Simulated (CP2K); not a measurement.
**GFN2-xTB run of B3H9 ((H2B-mu-H)3)**

What is the energy difference between two shapes of B3H9 ((H2B-mu-H)3) at GFN2-xTB? 

Program for the calculation: CP2K 2026.2.

4 further runs of the same task are left out: 1 that didn't finish, 3 set aside as unsound or not needed.

### Step 1. The system as given

The species is B3H9 (12 atoms), meant as a singlet with charge 0. The coordinates come from a GFN2-xTB relaxation.

Bond lengths: B1–H2 1.174 Å, B1–H3 1.175 Å, B1–H4 1.288 Å, H4–B5 1.287 Å, B5–H6 1.175 Å, B5–H7 1.175 Å, B5–H8 1.289 Å, H8–B9 1.289 Å, B9–H10 1.175 Å, B9–H11 1.175 Å, B1–H12 1.288 Å, B9–H12 1.289 Å. Some angles: B1–H4–B5 131.7°, B5–H8–B9 131.6°, B1–H12–B9 131.7°, H2–B1–H3 118.7°, H2–B1–H4 107.4°, H2–B1–H12 107.4°, H3–B1–H4 107.3°, H3–B1–H12 107.3°, H4–B1–H12 108.3°, H4–B5–H6 107.4°.

### Step 2. Energy and forces at GFN2-xTB

Input file molecule.inp:

```
&global
    project_name molecule
    run_type ENERGY_FORCE
    print_level MEDIUM
&end global

&force_eval
    method Quickstep
    &dft
        charge 0
        multiplicity 1
        # Quickstep
        &qs
            method XTB
            eps_default 1.0E-10
            &xtb
                gfn_type TBLITE
                &tblite
                    method GFN2
                &end tblite
                check_atomic_charges F
            &end xtb
        &end qs
        &poisson
            periodic NONE
            poisson_solver ANALYTIC
        &end poisson
        &scf
            scf_guess ATOMIC
            eps_scf 1.0E-06
            max_scf 150
            added_mos 2
            &diagonalization
                algorithm STANDARD
            &end diagonalization
            &mixing
                method DIRECT_P_MIXING
                alpha 0.4
            &end mixing
        &end scf
        # extra output
        &print
            &moments
                periodic F
                reference COM
                max_moment 1
            &end moments
            &mo ON
                energies T
                occupation_numbers T
                ndigits 6
                &each
                    qs_scf 0
                &end each
                add_last NUMERIC
            &end mo
            &hirshfeld OFF
            &end hirshfeld
        &end print
    &end dft
    &subsys
        # vacuum box
        &cell
            abc [angstrom] 11.4 11.8 11.9
            periodic NONE
        &end cell
        &coord
            B      0.061070     0.916400    -0.999120
            H      0.963740     1.664840    -1.064920
            H     -0.784320     0.979390    -1.812500
            H     -0.498010     1.087250     0.148940
            B     -0.614700     0.310680     1.169190
            H     -1.760820     0.103100     1.323300
            H     -0.006600     0.795590     2.049840
            H     -0.054160    -0.815520     0.888540
            B      0.553100    -1.227570    -0.170720
            H      1.673690    -1.424520     0.121490
            H     -0.077930    -2.113490    -0.614210
            H      0.544940    -0.276140    -1.039820
        &end coord
        &topology
            &center_coordinates
            &end center_coordinates
        &end topology
    &end subsys
    &print
        &forces ON
        &end forces
    &end print
&end force_eval
```

Command:

```bash
$ OMP_NUM_THREADS=1 cp2k.psmp -i molecule.inp -o molecule.out
```

Standard output:

```text
CP2K| version string:                                       CP2K version 2026.2
[...]
 GLOBAL| Method name                                                        CP2K
[...]
 GLOBAL| Run type                                                   ENERGY_FORCE
[...]
                             - Atoms:                                         12
[...]
                             - Spherical basis functions:                     21
[...]
 Number of electrons:                                                         18
[...]
  *** SCF run converged in    10 steps ***
[...]
  Fermi energy:                                                -0.22816596895259
[...]
 TB_DIPOLE| Moment [Debye]         -0.00368243      -0.00389948      -0.00368162
 TB_DIPOLE| Derivative [a.u.]       0.00000000       0.00000000       0.00000000
[...]
 ENERGY| Total FORCE_EVAL ( QS ) energy [hartree]             -8.267316204770694
 FORCES| Atomic forces [hartree/bohr]
 FORCES|   Atom     x               y               z               |f|
 FORCES|      1 -1.70526460E-04  1.76788173E-05 -3.71827164E-05   1.75426248E-04
 FORCES|      2  8.15090215E-06  7.23549657E-06 -5.50405859E-05   5.61093193E-05
 FORCES|      3  8.33630153E-05  1.11665473E-05  7.71572666E-05   1.14137320E-04
 FORCES|      4 -1.39388779E-05  5.13112495E-05 -8.35133732E-05   9.90031320E-05
 FORCES|      5  4.00337325E-05 -3.10994227E-05  2.39331764E-04   2.44641712E-04
 FORCES|      6  1.62894172E-04  2.43787180E-05 -7.41423165E-05   1.80626455E-04
 FORCES|      7 -1.19391721E-04 -1.36243539E-04 -7.71954895E-05   1.96915790E-04
 FORCES|      8  5.07064127E-06  1.20841775E-04 -8.87562611E-05   1.50020398E-04
 FORCES|      9  4.24633908E-05  2.51238343E-05  4.99945404E-05   7.02410185E-05
 FORCES|     10 -8.61863326E-05 -3.07621283E-05  6.49589656E-06   9.17419705E-05
 FORCES|     11  3.48759780E-05  4.33572383E-05 -2.27664236E-06   5.56899188E-05
 FORCES|     12  1.31915594E-05 -1.02988586E-04  4.51279170E-05   1.13213052E-04
 FORCES| Sum     3.98579824E-17 -4.55500438E-17  3.18552151E-17
[...]
```

Run time: 0.22 s. Hardware: 1 thread of Arm Neoverse V2, shared host.

### Step 3. The distorted shape, same level

Input file job.inp:

```
&FORCE_EVAL
  METHOD QS
  &DFT
    &QS
      METHOD XTB
      EPS_DEFAULT 1.0E-10
      &XTB
        GFN_TYPE TBLITE
        &TBLITE
          METHOD GFN2
        &END
        CHECK_ATOMIC_CHARGES F
      &END
    &END
    # no periodic images
    &POISSON
      PERIODIC NONE
      POISSON_SOLVER ANALYTIC
    &END
    # self-consistent field
    &SCF
      SCF_GUESS ATOMIC
      EPS_SCF 1.0E-06
      MAX_SCF 150
      ADDED_MOS 2
      &DIAGONALIZATION
        ALGORITHM STANDARD
      &END
      &MIXING
        METHOD DIRECT_P_MIXING
        ALPHA 0.4
      &END
    &END
    # extra output
    &PRINT
      &MOMENTS
        PERIODIC F
        REFERENCE COM
        MAX_MOMENT 1
      &END
      &MO ON
        ENERGIES T
        OCCUPATION_NUMBERS T
        NDIGITS 6
        &EACH
          QS_SCF 0
        &END
        ADD_LAST NUMERIC
      &END
      &HIRSHFELD OFF
      &END
    &END
  &END
  &SUBSYS
    &CELL
      ABC 11.2 11.9 11.8
      PERIODIC NONE
    &END
    &COORD
      B      0.027452     0.886973    -1.078886
      H      0.879469     1.695535    -1.048849
      H     -0.775909     1.024444    -1.866024
      H     -0.514624     1.146512     0.181023
      B     -0.560172     0.290085     1.188420
      H     -1.667631     0.040606     1.241654
      H      0.090616     0.760956     1.979604
      H      0.104754    -0.783855     0.931429
      B      0.584426    -1.200889    -0.208024
      H      1.523805    -1.380936     0.064290
      H     -0.050096    -2.183964    -0.587962
      H      0.453460    -0.364427    -1.098813
    &END
    &TOPOLOGY
      &CENTER_COORDINATES
      &END
    &END
  &END
  # extra output
  &PRINT
    &FORCES ON
    &END
  &END
&END

&GLOBAL
  PROJECT job
  RUN_TYPE ENERGY_FORCE
  PRINT_LEVEL MEDIUM
&END
```

Command:

```bash
$ OMP_NUM_THREADS=1 cp2k.psmp -i job.inp -o job.out
```

Standard output:

```text
CP2K| version string:                                       CP2K version 2026.2
[...]
 GLOBAL| Method name                                                        CP2K
[...]
 GLOBAL| Run type                                                   ENERGY_FORCE
[...]
                             - Atoms:                                         12
[...]
                             - Spherical basis functions:                     21
[...]
 Number of electrons:                                                         18
[...]
  *** SCF run converged in    12 steps ***
[...]
  Fermi energy:                                                -0.22856805664558
[...]
 TB_DIPOLE| Moment [Debye]          0.26077066       0.09143998      -0.05262896
 TB_DIPOLE| Derivative [a.u.]       0.00000000       0.00000000       0.00000000
[...]
 ENERGY| Total FORCE_EVAL ( QS ) energy [hartree]             -8.233031499002424
 FORCES| Atomic forces [hartree/bohr]
 FORCES|   Atom     x               y               z               |f|
 FORCES|      1  1.07697696E-02  5.40488300E-03  3.02113009E-02   3.25257345E-02
 FORCES|      2  6.12380482E-03 -5.71426744E-03 -4.46301774E-03   9.49064619E-03
 FORCES|      3 -1.63524433E-02 -1.61603518E-03 -1.22344676E-02   2.04864875E-02
 FORCES|      4  3.53552048E-03 -1.09623730E-02 -9.86332449E-03   1.51643891E-02
 FORCES|      5  7.45779406E-03 -1.91149604E-03 -3.01898453E-02   3.11560471E-02
 FORCES|      6 -1.73950793E-02 -4.64619948E-03  9.43451980E-03   2.03269800E-02
 FORCES|      7  7.30659613E-03  1.24435518E-02  2.24201635E-02   2.66625592E-02
 FORCES|      8 -9.41777498E-03 -2.33737320E-04 -6.42937603E-03   1.14055248E-02
 FORCES|      9 -1.53937964E-01  5.37628526E-04 -3.35398948E-02   1.57550343E-01
 FORCES|     10  1.57827698E-01 -2.62281992E-02  3.65538369E-02   1.64114849E-01
 FORCES|     11  4.28319296E-03  1.57895789E-02  6.56674117E-03   1.76289147E-02
 FORCES|     12 -2.01113653E-04  1.71366655E-02 -8.46663645E-03   1.91151690E-02
 FORCES| Sum    -3.80554963E-17  3.81639165E-17 -7.97972799E-17
[...]
```

It took 0.24 s on 1 thread of Arm Neoverse V2, shared host.

### Step 4. What came out

At GFN2-xTB:

| quantity | value |
| --- | --- |
| first shape: total energy | -8.26732 Eh |
| first shape: dipole moment (from atomic charges alone) | 0.01 D |
| first shape: HOMO energy | -11.58 eV |
| first shape: LUMO energy | -5.31 eV |
| first shape: HOMO–LUMO gap | 6.27 eV |
| first shape: largest force on an atom | 0.013 eV/Å |
| distorted shape: total energy | -8.23303 Eh |
| distorted shape: dipole moment (from atomic charges alone) | 0.28 D |
| distorted shape: HOMO energy | -11.26 eV |
| distorted shape: LUMO energy | -5.32 eV |
| distorted shape: HOMO–LUMO gap | 5.93 eV |
| distorted shape: largest force on an atom | 8.439 eV/Å |
| energy change with the atoms displaced | 0.933 eV |

With the atoms displaced the energy rises by 0.93 eV (90.0 kJ/mol). The dipole (distorted shape) comes from point charges on the atoms alone, without atomic dipoles, so it is partial.
